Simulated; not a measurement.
Isolated molecules relaxed with PBE0-D4/def2-TZVP; ΔE leaves out vibrations. CBS: def2 TZ/QZ extrapolation, frozen cores. Each species was taken in one conformer, which may not be the lowest.

Consider the hydrogenolysis of a C–C bond: `O=C(F)C(=O)F` + H₂ → `O=CF` + `O=CF`.

`O=C(F)C(=O)F`:

Z-matrix (Å, degrees):
```
C
F 1 1.320
C 1 1.531 2 110.0
O 1 1.175 2 124.0 3 180.0
O 3 1.175 1 126.1 2 0.3
F 3 1.320 1 110.0 2 -179.7
```

H₂:

Z-matrix (Å, degrees):
```
H
H 1 0.746
```

`O=CF`:

Cartesian coordinates in Å:
```
O 0.468 0.833 0.777
C 0.000 0.085 0.003
F 0.100 -1.242 0.125
H -0.569 0.324 -0.904
```

`O=CF`:

```xyz
4

O    -0.906    0.776    0.306
C    -0.011    0.084   -0.008
F    -0.010   -1.237    0.194
H     0.928    0.378   -0.492
```

```
       species  CCSD(T)/CBS(def2) energy (Eh)
`O=C(F)C(=O)F`                     -426.00528
            H₂                       -1.17463
        `O=CF`                     -213.60391
        `O=CF`                     -213.60391
```

Task: Work out ΔE.

Result: ΔE = (-213.60391) + (-213.60391) − (-426.00528) − (-1.17463) = -0.02791 Eh = -73.3 kJ/mol.

Task: What do rigid-rotor, harmonic-oscillator terms from PBE0-D4/def2-TZVP frequencies (298.15 K, 1 bar) make of the CCSD(T)/CBS value? (Estimate.)

Result: the program gave: ΔZPE = +21.6 kJ/mol, ΔH = -55.7 kJ/mol, ΔS = 51 J/(mol·K), ΔG = -70.9 kJ/mol. Modes under 50 cm⁻¹ make the entropy rough.

Largest T1 diagnostic among the species: 0.016.

In def2-TZVPP, CCSD(T) changes the Hartree–Fock value by +21.4 kJ/mol (the triples alone add +5.2 kJ/mol) and MP2 changes it by +22.8 kJ/mol. At CCSD(T), def2-SVP lies +5.1 kJ/mol from the extrapolated value and def2-TZVPP +0.6 kJ/mol. The D4 term adds +6.6 kJ/mol with B3LYP and +3.5 kJ/mol with PBE0; it sums over pairs of atoms, weighted by their polarisabilities, and B3LYP, whose exchange is more repulsive, gets the larger term.

B3LYP here is the variant with VWN-RPA as its local correlation; programs differ in this.

Wall times of runs on species here (2 to 6 atoms): CCSD(T)/def2-SVP single point (3 runs), 0.1 to 4.3 s each on 2 to 4 threads; PBE0-D4/def2-TZVPP single point (3 runs), 0.05 to 2.8 s each on 2 to 4 threads; PBE0-D4/def2-TZVP relaxation (3 runs), 0.15 to 15 s each on 2 to 4 threads, plus one NVIDIA H100 GPU for one of the runs; PBE0-D4/def2-TZVP vibrational analysis (3 runs), 0.15 to 36 s each on 2 to 4 threads, plus one NVIDIA H100 GPU for one of the runs. They ran on AMD EPYC 7R13 or Arm Neoverse V1 (where recorded). Some hosts and some GPUs were shared with other jobs. The program was a development build.
